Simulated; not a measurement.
Results of PBE (plane waves, PAW) for rutile TiO₂.

A relaxed, unreconstructed slab of the (100) face has 18 atoms, two equal faces of 13.763 Å² each and an energy of -21830.9924 eV. A bulk cell of 6 atoms with the same orientation and in-plane k mesh has -7277.3273 eV. Energies are extrapolated to zero smearing.

Settings: plane-wave cutoff 500 eV, 6×10×1 k mesh (along the axes of the cell as run), gaussian smearing 0.02 eV, scalar-relativistic PAW data made under PBE.

Worked out: γ = (E_slab − N E_bulk per atom)/2A = [-21830.9924 − 18 × (-7277.3273/6)]/(2 × 13.763) = 0.0359 eV/Å². With 16.022 J/m² per eV/Å² this is 0.58 J/m², or 0.49 eV per surface cell and face.
